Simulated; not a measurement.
`C/C=C/C(F)F` → `C=CC(F)F` + `[CH2]` (triplet) at 700 K and 1 bar (formal loss of a carbene).

Isolated molecules relaxed with PBE0-D4/def2-TZVP; ΔE leaves out vibrations. CCSD(T)/CBS is the MP2 limit (def2-TZVPP, def2-QZVPP) plus CCSD(T) − MP2 in def2-TZVPP, frozen cores. This one scheme is used for every species. Triplets are unrestricted, without spin–orbit coupling. Each species was taken in one conformer, which may not be the lowest.

```tsv
species	CCSD(T)/CBS energy (Eh)	H − E (kJ/mol)	S (J/(mol·K))
`C/C=C/C(F)F`	-355.38421	324.1	454.2
`C=CC(F)F`	-316.11853	232.9	393.2
`[CH2]` (triplet)	-39.09499	70.4	226.8
```

H − E and S are ideal-gas, rigid-rotor, harmonic terms from PBE0-D4/def2-TZVP, for one conformer and one mirror image of each species, with the whole ground term of open shells counted as degenerate. 1 Eh = 2625.50 kJ/mol, R = 8.31446 J/(mol·K).

**Question.** By hand: ΔE, ΔH, ΔS and ΔG.

**Answer.** ΔE = (-316.11853) + (-39.09499) − (-355.38421) = 0.17069 Eh = 448.1 kJ/mol. Δ(H − E) = 232.9 + 70.4 − 324.1 = -20.8, so ΔH = 427.3 kJ/mol. ΔS = 393.2 + 226.8 − 454.2 = 165.8 J/(mol·K). ΔG = 427.3 − 700 × (165.8)/1000 = 311.2 kJ/mol.

**Question.** By hand: the equilibrium constant, and the temperature at which ΔG would vanish if ΔH and ΔS stayed fixed.

**Answer.** log₁₀ K = −ΔG/(RT ln 10) = -23.2. ΔG = 0 at ΔH/ΔS = 2577 K, far beyond where these terms or the molecules hold.

The number of gas molecules changes by +1, which sets the sign of ΔS. A doubt of 5 kJ/mol in ΔE shifts log₁₀ K by 0.4 here. Other conformers and mirror images would add mixing entropy, several J/(mol·K) or more a flexible species. A triplet takes part, so the spin changes. These are equilibria of isolated gas molecules and say nothing of rates. Largest T1 diagnostic: 0.012 (customary marks: 0.02 for closed shells, 0.045 for open ones).

Wall-clock times of runs on species here (3 to 12 atoms): PBE0-D4/def2-TZVPP single point (3 runs), 0.5 to 3 s each; MP2/def2-QZVPP single point (2 runs), 18 to 32 s each; PBE0-D4/def2-TZVP relaxation (3 runs), 2.4 to 31 s each; PBE0-D4/def2-TZVP vibrational analysis (3 runs), 1.9 s to 2.9 min each. They ran on 2 to 4 threads of AMD EPYC 7R13 or Arm Neoverse V1 (where recorded). Some hosts were shared, and the program was a development build.
